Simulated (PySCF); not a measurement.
PySCF input (CCSD(T)/cc-pVDZ):

```python
from pyscf import gto, scf, mp, cc as ccmod

mol = gto.M(
    atom='''
    C    -0.00155029    1.50196649   -0.45166829
    S    -0.01239716    0.12323346    0.57976964
    C     0.01896339   -1.47872388   -0.43190787
    H     0.91934809    1.64260953   -1.02669247
    H    -0.90073509    1.62984334   -1.06289763
    H     0.01148869   -2.34173312    0.24815888
    H    -0.85846291   -1.52720035   -1.08442388
    H     0.92223725   -1.51471040   -1.04900214
    ''',
    basis='cc-pvdz',
    charge=-1,
    spin=0,
    verbose=4,
)

mf = scf.RHF(mol)
mf.conv_tol = 1e-10
mf.max_cycle = 100
mf.kernel()
mp2 = mp.MP2(mf, frozen=7).run()
cc = ccmod.CCSD(mf, frozen=7)
cc.max_cycle = 100
cc.kernel()
et = cc.ccsd_t()
print(f'E(CCSD(T)) = {cc.e_tot + et:.9f}')
```

End of the output:

```
Extra cycle  E= -476.086134871835  delta_E= 2.5e-12  |g|= 4.84e-07  |ddm|= 3.67e-06
converged SCF energy = -476.086134871835

******** <class 'pyscf.mp.mp2.RMP2'> ********
nocc = 10, nmo = 64
frozen orbitals 7
E(RMP2) = -476.523960023924  E_corr = -0.437825152088501
E(SCS-RMP2) = -476.521332691944  E_corr = -0.435197820108084
E_corr(same-spin) = -0.104068110459366
E_corr(oppo-spin) = -0.333757041629135

******** <class 'pyscf.cc.ccsd.CCSD'> ********
CC2 = 0
CCSD nocc = 10, nmo = 64
frozen orbitals 7
max_cycle = 100
direct = 0
conv_tol = 1e-07
conv_tol_normt = 1e-05
diis_space = 6
diis_start_cycle = 0
diis_start_energy_diff = 1e+09
Init t2, MP2 energy = -476.523960024762  E_corr(MP2) -0.437825152926224
Init E_corr(CCSD) = -0.437825152926389
cycle = 1  E_corr(CCSD) = -0.464174412477835  dE = -0.0263492596  norm(t1,t2) = 0.0574083
cycle = 2  E_corr(CCSD) = -0.475604419215599  dE = -0.0114300067  norm(t1,t2) = 0.0183625
cycle = 3  E_corr(CCSD) = -0.477448717444115  dE = -0.00184429823  norm(t1,t2) = 0.0106398
cycle = 4  E_corr(CCSD) = -0.479614205726934  dE = -0.00216548828  norm(t1,t2) = 0.00480173
cycle = 5  E_corr(CCSD) = -0.479581518863916  dE = 3.2686863e-05  norm(t1,t2) = 0.00229058
cycle = 6  E_corr(CCSD) = -0.479454304922817  dE = 0.000127213941  norm(t1,t2) = 0.000990816
cycle = 7  E_corr(CCSD) = -0.479442928085015  dE = 1.13768378e-05  norm(t1,t2) = 0.000262939
cycle = 8  E_corr(CCSD) = -0.479455732442342  dE = -1.28043573e-05  norm(t1,t2) = 0.000104556
cycle = 9  E_corr(CCSD) = -0.47945350784393  dE = 2.22459841e-06  norm(t1,t2) = 2.95408e-05
cycle = 10  E_corr(CCSD) = -0.479454191326267  dE = -6.83482337e-07  norm(t1,t2) = 1.04028e-05
cycle = 11  E_corr(CCSD) = -0.479454019163946  dE = 1.72162321e-07  norm(t1,t2) = 4.16953e-06
cycle = 12  E_corr(CCSD) = -0.479453960778079  dE = 5.83858663e-08  norm(t1,t2) = 1.67532e-06
CCSD converged
E(CCSD) = -476.5655888326136  E_corr = -0.4794539607780793
CCSD(T) correction = -0.0150844828900832
E(CCSD(T)) = -476.580673316
```
